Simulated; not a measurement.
# Nudged elastic band run: CH5AlCl

Input file:

```yaml
crystal:
  periodic: [false, false, false]
  atoms:
    - { symbol: Al, position_ang: [0.022095, 0.00745, -0.178813] }
    - { symbol: H, position_ang: [-0.1546, -0.011994, 1.397086] }
    - { symbol: C, position_ang: [1.713246, 0.011878, -1.140489] }
    - { symbol: H, position_ang: [2.066663, -1.016519, -1.292553] }
    - { symbol: H, position_ang: [1.618272, 0.470244, -2.130453] }
    - { symbol: H, position_ang: [2.49627, 0.540471, -0.58423] }
    - { symbol: Cl, position_ang: [-1.77816, 0.012388, -1.293208] }
    - { symbol: H, position_ang: [-0.128286, -0.014017, 4.191861] }
magnetization:
  spin_polarized: true
  initial_magnetization: 1
basis:
  gaussian: { orbitals: "6-31G*" }
hamiltonian:
  xc: pbe0
  dispersion: d4
neb:
  order_check: false
  images: 7
  f_tol: 0.05
  max_iterations: 54
  final_atoms:
    - { symbol: Al, position_ang: [0.01835705, 0.01402513, -0.43129693] }
    - { symbol: H, position_ang: [-0.27489647, 0.10001666, 3.14609609] }
    - { symbol: C, position_ang: [1.76883281, 0.01587455, -1.34133107] }
    - { symbol: H, position_ang: [1.93309804, -0.96264875, -1.81143666] }
    - { symbol: H, position_ang: [1.76537535, 0.77318474, -2.13579394] }
    - { symbol: H, position_ang: [2.59936025, 0.22060618, -0.6588863] }
    - { symbol: Cl, position_ang: [-1.68488183, -0.2619558, -1.68878814] }
    - { symbol: H, position_ang: [-0.2697452, 0.10079828, 3.89063795] }
  initial_path:
    images:
      - { positions_ang: [[0.022095, 0.00745, -0.178813], [-0.1546, -0.011994, 1.397086], [1.713246, 0.011878, -1.140489], [2.066663, -1.016519, -1.292553], [1.618272, 0.470244, -2.130453], [2.49627, 0.540471, -0.58423], [-1.77816, 0.012388, -1.293208], [-0.128286, -0.014017, 4.191861]] }
      - { positions_ang: [[0.01655812, 0.00559207, -0.13418441], [-0.11614783, -0.00904723, 1.5002398], [1.71152184, 0.00892379, -1.1015173], [2.05898976, -1.02392251, -1.25811421], [1.60627201, 0.47973029, -2.08833841], [2.49113571, 0.53986615, -0.5362778], [-1.81631931, 0.00935278, -1.2489277], [-0.09651029, -0.01059434, 3.83632103]] }
      - { positions_ang: [[0.01102123, 0.00373413, -0.08955582], [-0.07769566, -0.00610046, 1.6033936], [1.70979769, 0.00596959, -1.06254561], [2.05131652, -1.03132601, -1.22367542], [1.59427201, 0.48921657, -2.04622381], [2.48600142, 0.53926131, -0.48832559], [-1.85447863, 0.00631757, -1.20464739], [-0.06473459, -0.00717168, 3.48078105]] }
      - { positions_ang: [[0.00548435, 0.0018762, -0.04492723], [-0.03924349, -0.0031537, 1.7065474], [1.70807353, 0.00301538, -1.02357391], [2.04364328, -1.03872952, -1.18923664], [1.58227202, 0.49870286, -2.00410922], [2.48086713, 0.53865646, -0.44037339], [-1.89263794, 0.00328235, -1.16036709], [-0.03295888, -0.00374902, 3.12524108]] }
      - { positions_ang: [[-5.253e-05, 1.826e-05, -0.00029864], [-0.00079132, -0.00020693, 1.8097012], [1.70634938, 6.117e-05, -0.98460222], [2.03597004, -1.04613303, -1.15479785], [1.57027202, 0.50818914, -1.96199463], [2.47573285, 0.53805161, -0.39242119], [-1.93079725, 0.00024713, -1.11608679], [-0.00118317, -0.00032636, 2.76970111]] }
      - { positions_ang: [[0.00454987, 0.00351998, -0.10804821], [-0.06931761, 0.02484897, 2.14379992], [1.72197023, 0.00401452, -1.07378443], [2.01025204, -1.02526196, -1.31895755], [1.61904785, 0.57443804, -2.00544446], [2.5066397, 0.45869026, -0.45903746], [-1.8693184, -0.0653036, -1.25926213], [-0.06832368, 0.0249548, 3.04993532]] }
      - { positions_ang: [[0.00915226, 0.0070217, -0.21579778], [-0.1378439, 0.04990487, 2.47789864], [1.73759109, 0.00796786, -1.16296664], [1.98453404, -1.00439089, -1.48311725], [1.66782369, 0.64068694, -2.04889429], [2.53754655, 0.3793289, -0.52565374], [-1.80783954, -0.13085433, -1.40243746], [-0.13546418, 0.05023596, 3.33016953]] }
      - { positions_ang: [[0.01375466, 0.01052342, -0.32354735], [-0.20637019, 0.07496077, 2.81199737], [1.75321195, 0.0119212, -1.25214886], [1.95881604, -0.98351982, -1.64727696], [1.71659952, 0.70693584, -2.09234412], [2.5684534, 0.29996754, -0.59227002], [-1.74636069, -0.19640506, -1.5456128], [-0.20260469, 0.07551712, 3.61040374]] }
      - { positions_ang: [[0.01835705, 0.01402513, -0.43129693], [-0.27489647, 0.10001666, 3.14609609], [1.76883281, 0.01587455, -1.34133107], [1.93309804, -0.96264875, -1.81143666], [1.76537535, 0.77318474, -2.13579394], [2.59936025, 0.22060618, -0.6588863], [-1.68488183, -0.2619558, -1.68878814], [-0.2697452, 0.10079828, 3.89063795]] }
```

Command:

```bash
$ dft run input.yaml --threads 1 --pin off --max-ram 2048MiB --backend cpu --events-out ev --progress --plain --runs-dir out
```

Output, in part (warnings, iteration lines, the closing report on the highest movable image, with atoms numbered from 0):

```
NEB end point (image 0): max|allowed force component| = 2.794e-2 eV/Å (the criterion of neb.relax_end_points is 1.000e-2)
NEB end point (image 8): max|allowed force component| = 1.875e-2 eV/Å (the criterion of neb.relax_end_points is 1.000e-2)
NEB iter   1: max|band force component| = 2.629e0 eV/Å  barrier→ = 0.1753 eV  barrier← = 1.1229 eV  Δτ_max = 0.2000 Å  (243 SCF iters)
NEB iter   2: max|band force component| = 9.290e-1 eV/Å  barrier→ = 0.0457 eV  barrier← = 0.9933 eV  Δτ_max = 0.1670 Å  (197 SCF iters)
NEB iter   3: max|band force component| = 9.590e-1 eV/Å  barrier→ = 0.0423 eV  barrier← = 0.9900 eV  Δτ_max = 0.0839 Å  (187 SCF iters)
NEB iter   4: max|band force component| = 3.064e-1 eV/Å  barrier→ = 0.0404 eV  barrier← = 0.9881 eV  CI = image 2  Δτ_max = 0.0840 Å  (185 SCF iters)
NEB iter   5: max|band force component| = 2.022e-1 eV/Å  barrier→ = 0.0501 eV  barrier← = 0.9978 eV  CI = image 2  Δτ_max = 0.0841 Å  (189 SCF iters)
NEB iter   6: max|band force component| = 1.125e-1 eV/Å  barrier→ = 0.0586 eV  barrier← = 1.0063 eV  CI = image 2  Δτ_max = 0.0844 Å  (191 SCF iters)
NEB iter   7: max|band force component| = 1.133e-1 eV/Å  barrier→ = 0.0621 eV  barrier← = 1.0098 eV  CI = image 2  Δτ_max = 0.0415 Å  (186 SCF iters)
NEB iter   8: max|band force component| = 2.990e-2 eV/Å  barrier→ = 0.0617 eV  barrier← = 1.0093 eV  CI = image 2  Δτ_max = 0.0000 Å  (371 SCF iters)
Total energy: -20227.80475574 eV, -743.3581138750 hartree
Atom 0 at     0.030611     0.001520    -0.010408 Å, force     0.000970    -0.004922     0.028719 eV/Å
Atom 1 at    -0.085906    -0.002709     1.619032 Å, force     0.010060     0.004038    -0.026054 eV/Å
Atom 2 at     1.695771     0.011111    -1.022571 Å, force    -0.000649     0.011030     0.004739 eV/Å
Atom 3 at     2.016316    -1.015737    -1.241812 Å, force    -0.001994    -0.006126    -0.001718 eV/Å
Atom 4 at     1.585103     0.527469    -1.982222 Å, force    -0.002192    -0.000409    -0.001513 eV/Å
Atom 5 at     2.505729     0.489435    -0.460065 Å, force     0.001108    -0.001744    -0.003860 eV/Å
Atom 6 at    -1.807411    -0.027830    -1.057800 Å, force    -0.000000    -0.000153    -0.002777 eV/Å
Atom 7 at    -0.084712     0.016643     3.125046 Å, force    -0.007303    -0.001713     0.002465 eV/Å
Dipole moment:     0.466666     0.004078    -0.029032 e Å
```

It converged. A vibrational analysis at the climbing image gives one clearly imaginary mode, 568i cm⁻¹, and a faint second one (24i cm⁻¹) that may be numerical noise or a soft torsion: probably a first-order saddle point.

Final band (atoms are numbered from 1 in the order of the input):

```csv
image,path coordinate (Å),energy (eV),Al1–H2 (Å),H2–H8 (Å)
0,0.00,0.000,1.59,2.79
1,0.59,0.013,1.59,2.19
2,1.18,0.062,1.63,1.51
3,1.64,-0.530,2.05,0.88
4,2.10,-0.832,2.48,0.76
5,2.55,-0.913,2.85,0.75
6,3.01,-0.941,3.20,0.75
7,3.47,-0.947,3.51,0.74
8,3.93,-0.948,3.59,0.74
```

Time of the run: 3.4 min on 1 thread of Arm Neoverse V2, with other jobs on the host, peak memory 0.16 GiB.
